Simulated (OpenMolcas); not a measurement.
# triplet MgH2: a chain of runs, part 2 of 2

OpenMolcas 26.06. The steps go on from the part before.

## (5) A single-point energy at CASPT2[IPEA 0](6,6)/STO-3G (run 4)

Contents of step4.input:

```
&GATEWAY
  BasLib = $CurrDir
  Coord
  3
  angstrom
  Mg       0.000080       0.000010       0.000030
  H        0.613740       1.424960       0.489330
  H       -0.613810      -1.424970      -0.489360
  Basis = STO-3G
  Group = NoSym

&SEWARD

&RASSCF
  FileOrb = $CurrDir/step2.RasOrb
  Spin = 3
  Nactel = 6 0 0
  Inactive = 4
  Ras2 = 6
  OrbListing = Nothing
  OrbAppear = Compact

&CASPT2
  IPEA = 0
  Imaginary = 0.1
  Frozen = 1
```

The basis set STO-3G is read from a file made from the Basis Set Exchange's data (not shown).

Started as:

```console
$ export MOLCAS_MEM=1860
$ pymolcas step4.input > step4.log
```

Standard output:

```text
--- Start Module: gateway ---

                                              &GATEWAY

                       available to each process: 1.9 GB of memory, 1 thread

 Basis Set     1 Label: MG.STO-3G
 Basis set is read from library:.
 basistype.tbl is not found

 Basis Set     2 Label: H.STO-3G
 Basis set is read from library:.
 basistype.tbl is not found

++    Symmetry information:
      ---------------------

                    Character Table for C1

                             E
                    a        1  x, y, xy, Rz, z, xz, Ry, yz, Rx, I
--

++    Basis set information:
      ----------------------

      Basis set label: MG.STO-3G.........

      Electronic valence basis set:
      ------------------
      Associated Effective Charge  12.000000 au
      Associated Actual Charge     12.000000 au
      Nuclear Model: Point charge

      Shell  nPrim  nBasis  Cartesian Spherical Contaminant
         s       9       3        X
         p       6       2        X

      Basis set label: H.STO-3G.........

[... 91 lines left out ...]
      Nuclear repulsion energy =    7.96919711
[... 76 lines left out ...]
      Convergence after  4 iterations
[... 10 lines left out ...]
      printout of CI-coefficients larger than  0.05 for root  1
[... 1 line left out ...]
      conf/sym  111111     Coeff  Weight
[... 10 lines left out ...]
      *                                                    Final results                                                     *
[... 6 lines left out ...]
      RASSCF energy for state  1                   -197.93246445
[... 12 lines left out ...]
::    RASSCF root number  1 Total energy:   -197.93246445
[... 29 lines left out ...]
      Dipole Moment (debye):
[... 28 lines left out ...]
      Spin density orbitals for root   1 are written to the SPDORB.1 file
[... 52 lines left out ...]
      Imaginary shift                            0.10
[... 3 lines left out ...]
--------------------------------------------------------------------------------
 Estimated memory requirements:
  POLY3 :                   263366
  RHS:                      274932
  SIGMA :                   252592
  PRPCTL:                        0
 Available workspace:    232486745

++ CASPT2 computation for group   1

********************************************************************************
 Multi-State initialization phase begins for group   1
--------------------------------------------------------------------------------
********************************************************************************
 Compute H0 matrices for state    1
--------------------------------------------------------------------------------
--------------------------------------------------------------------------------
 H0 matrices have been computed.

********************************************************************************
  CASPT2 EQUATION SOLUTION
--------------------------------------------------------------------------------
 Invalid disk address                    -8
 I/O error in DaFile_checkarg
 Unit =                    45

--- Stop Module: caspt2 /rc=-6 ---

.########################.
.# Non-zero return code #.
.########################.

    Timing: Wall=1.31 User=1.06 System=0.24
```

Wall time 1.5 s (1 thread of Arm Neoverse V2, shared host); peak memory 0.37 GiB.

The run ended with an error.

## (6) The energy at SC-NEVPT2(6,6)/STO-3G (run 5)

Contents of step5.inp:

```
&GATEWAY
  BASLIB=$CurrDir
  COORD
  3
  angstrom
  Mg       0.000080       0.000010       0.000030
  H        0.613740       1.424960       0.489330
  H       -0.613810      -1.424970      -0.489360
  BASIS=STO-3G
  GROUP=NoSym

&SEWARD

&RASSCF
  FILEORB=$CurrDir/step2.RasOrb
  SPIN=3
  NACTEL=6 0 0
  INACTIVE=4
  RAS2=6
  ORBLISTING=Nothing
  ORBAPPEAR=Compact

&CASPT2
  SC-NEVPT2
  FROZEN=1
```

The basis set STO-3G is read from a file made from the Basis Set Exchange's data (not shown).

Started as:

```console
$ export MOLCAS_MEM=1860
$ pymolcas step5.inp > step5.log
```

Standard output:

```text
--- Start Module: gateway ---
[...]
--- Stop Module: gateway /rc=_RC_ALL_IS_WELL_ ---
[...]
      Basis functions           11
[...]
--- Start Module: rasscf ---
[...]
      Number of active orbitals                  6
[...]
      Spin quantum number                      1.0
[...]
      Active orbitals                            6
[...]
      Number of CSFs                           189
[...]
      Number of root(s) required                 1
[...]
      Convergence after  4 iterations
[...]
      printout of CI-coefficients larger than  0.05 for root  1
      energy=    -197.932464
      conf/sym  111111     Coeff  Weight
             1  22uu00  -0.97407 0.94881
             6  2u200u   0.18773 0.03524
            31  2uu020  -0.08269 0.00684
            57  2u020u  -0.06181 0.00382
            74  20uu20   0.05742 0.00330
      Natural orbitals and occupation numbers for root  1
      sym 1:   1.999225   1.944526   1.031527   0.961747   0.020400   0.042576
      ************************************************************************************************************************
      *                                                    Final results                                                     *
[...]
::    RASSCF root number  1 Total energy:   -197.93246445
[...]
      Total electronic charge=   14.000000
      Total            charge=   -0.000000
[...]
      Dipole Moment (debye):
      Origin of the operator (angstrom)=    0.0001    0.0000    0.0000
                   X= -8.2096E-04               Y= -1.5106E-03               Z= -5.8126E-04           Total=  1.8149E-03
      Quadrupole Moment (debye*angstrom):
[...]
--- Stop Module: rasscf /rc=_RC_ALL_IS_WELL_ ---
--- Start Module: caspt2 ---
[...]
 ###    WARNING: User changed nr of frozen orbitals.                         ###
 ###############################################################################
[...]
      E2 (Variational):          -0.0190861777
[...]
      E2 (Variational):          -0.0188188049
      Total energy:            -197.9512832554
[...]
      Reference weight:           0.99547
[...]
::    SC-NEVPT2 Root  1     Total energy:   -197.95128326
[...]
--- Stop Module: caspt2 /rc=_RC_ALL_IS_WELL_ ---
[...]
```

Wall time 1.6 s (1 thread of Arm Neoverse V2, shared host); peak memory 0.37 GiB.

## (7) A single-point energy at PC-NEVPT2(6,6)/STO-3G (run 6)

Contents of step6.inp:

```
* H2Mg NEVPT2

&gateway
  baslib
  $CurrDir
  coord
  3
  angstrom
  Mg       0.000080       0.000010       0.000030
  H        0.613740       1.424960       0.489330
  H       -0.613810      -1.424970      -0.489360
  basis
  STO-3G
  group
  NoSym

&seward

&rasscf
  fileorb
  $CurrDir/step2.RasOrb
  spin
  3
  nactel
  6 0 0
  inactive
  4
  ras2
  6
  orblisting
  Nothing
  orbappear
  Compact

&caspt2
  pc-nevpt2
  frozen
  1
```

The basis set STO-3G is read from a file made from the Basis Set Exchange's data (not shown).

Started as:

```console
$ export MOLCAS_MEM=1860
$ pymolcas step6.inp > step6.log
```

Standard output:

```text
--- Start Module: gateway ---
[...]
--- Stop Module: gateway /rc=_RC_ALL_IS_WELL_ ---
[...]
      Basis functions           11
[...]
--- Start Module: rasscf ---
[...]
      Number of active orbitals                  6
[...]
      Spin quantum number                      1.0
[...]
      Active orbitals                            6
[...]
      Number of CSFs                           189
[...]
      Number of root(s) required                 1
[...]
      Convergence after  4 iterations
[...]
      printout of CI-coefficients larger than  0.05 for root  1
      energy=    -197.932464
      conf/sym  111111     Coeff  Weight
             1  22uu00  -0.97407 0.94881
             6  2u200u   0.18773 0.03524
            31  2uu020  -0.08269 0.00684
            57  2u020u  -0.06181 0.00382
            74  20uu20   0.05742 0.00330
      Natural orbitals and occupation numbers for root  1
      sym 1:   1.999225   1.944526   1.031527   0.961747   0.020400   0.042576
      ************************************************************************************************************************
      *                                                    Final results                                                     *
[...]
::    RASSCF root number  1 Total energy:   -197.93246445
[...]
      Total electronic charge=   14.000000
      Total            charge=   -0.000000
[...]
      Dipole Moment (debye):
      Origin of the operator (angstrom)=    0.0001    0.0000    0.0000
                   X= -8.2096E-04               Y= -1.5106E-03               Z= -5.8126E-04           Total=  1.8149E-03
      Quadrupole Moment (debye*angstrom):
[...]
--- Stop Module: rasscf /rc=_RC_ALL_IS_WELL_ ---
--- Start Module: caspt2 ---
[...]
 ###    WARNING: User changed nr of frozen orbitals.                         ###
 ###############################################################################
[...]
      E2 (Variational):          -0.0190861777
[...]
      E2 (Variational):          -0.0188188049
      Total energy:            -197.9512832554
[...]
      Reference weight:           0.99547
[...]
::    PC-NEVPT2 Root  1     Total energy:   -197.95155063
[...]
--- Stop Module: caspt2 /rc=_RC_ALL_IS_WELL_ ---
[...]
```

It took 1.6 s on 1 thread of Arm Neoverse V2, shared host; peak memory 0.37 GiB.

## (8) The energy at MC-PDFT[tPBE](6,6)/STO-3G (run 7)

Contents of step7.inp:

```
* H2Mg MC-PDFT

&GATEWAY
  BasLib=$CurrDir
  Coord
  3
  angstrom
  Mg       0.000080       0.000010       0.000030
  H        0.613740       1.424960       0.489330
  H       -0.613810      -1.424970      -0.489360
  Basis=STO-3G
  Group=NoSym

&SEWARD

&RASSCF
  FileOrb=$CurrDir/step2.RasOrb
  Spin=3
  Nactel=6 0 0
  Inactive=4
  Ras2=6
  OrbListing=Nothing
  OrbAppear=Compact

&MCPDFT
  KSDFT=T:PBE
```

The basis set STO-3G is read from a file made from the Basis Set Exchange's data (not shown).

Started as:

```console
$ export MOLCAS_MEM=1860
$ pymolcas step7.inp > step7.log
```

Standard output:

```text
--- Start Module: gateway ---
[...]
--- Stop Module: gateway /rc=_RC_ALL_IS_WELL_ ---
[...]
      Basis functions           11
[...]
--- Start Module: rasscf ---
[...]
      Number of active orbitals                  6
[...]
      Spin quantum number                      1.0
[...]
      Active orbitals                            6
[...]
      Number of CSFs                           189
[...]
      Number of root(s) required                 1
[...]
      Convergence after  4 iterations
[...]
      printout of CI-coefficients larger than  0.05 for root  1
      energy=    -197.932464
      conf/sym  111111     Coeff  Weight
             1  22uu00  -0.97407 0.94881
             6  2u200u   0.18773 0.03524
            31  2uu020  -0.08269 0.00684
            57  2u020u  -0.06181 0.00382
            74  20uu20   0.05742 0.00330
      Natural orbitals and occupation numbers for root  1
      sym 1:   1.999225   1.944526   1.031527   0.961747   0.020400   0.042576
      ************************************************************************************************************************
      *                                                    Final results                                                     *
[...]
::    RASSCF root number  1 Total energy:   -197.93246445
[...]
      Total electronic charge=   14.000000
      Total            charge=   -0.000000
[...]
      Dipole Moment (debye):
      Origin of the operator (angstrom)=    0.0001    0.0000    0.0000
                   X= -8.2096E-04               Y= -1.5106E-03               Z= -5.8126E-04           Total=  1.8149E-03
      Quadrupole Moment (debye*angstrom):
[...]
--- Stop Module: rasscf /rc=_RC_ALL_IS_WELL_ ---
--- Start Module: mcpdft ---
[...]
 ###    WARNING: Deprecation warning: KSDF should be replaced                ###
 ###    with FUNC keyword                                                    ###
 ###############################################################################
[...]
::    MCPDFT root number  1 Total energy:   -198.24578787
--- Stop Module: mcpdft /rc=_RC_ALL_IS_WELL_ ---
[...]
```

Wall time 1.6 s (1 thread of Arm Neoverse V2, shared host); peak memory 0.37 GiB.

## (9) Outcome

This closing draws on all 2 parts.

| quantity | value |
| --- | --- |
| run 1, ROHF/STO-3G: total energy | -197.89642 Eh |
| run 1, ROHF/STO-3G: dipole moment | 0.01 D |
| run 2, CASSCF(6,6)/STO-3G | no result (a known fault or a wrong state: its values are left out) |
| run 3, CASPT2(6,6)/STO-3G | no result (crashed) |
| run 4, CASPT2[IPEA 0](6,6)/STO-3G | no result (crashed) |
| run 5, SC-NEVPT2(6,6)/STO-3G | no result (a known fault or a wrong state: its values are left out) |
| run 6, PC-NEVPT2(6,6)/STO-3G | no result (a known fault or a wrong state: its values are left out) |
| run 7, MC-PDFT[tPBE](6,6)/STO-3G | no result (a known fault or a wrong state: its values are left out) |

What this shows: Mulliken charges (run 1, ROHF/STO-3G) run from -0.18 on H2 to +0.35 on Mg1. 2 of the 7 runs did not end normally. 4 of the 7 runs ended normally but are set aside, since settings or state are in doubt.
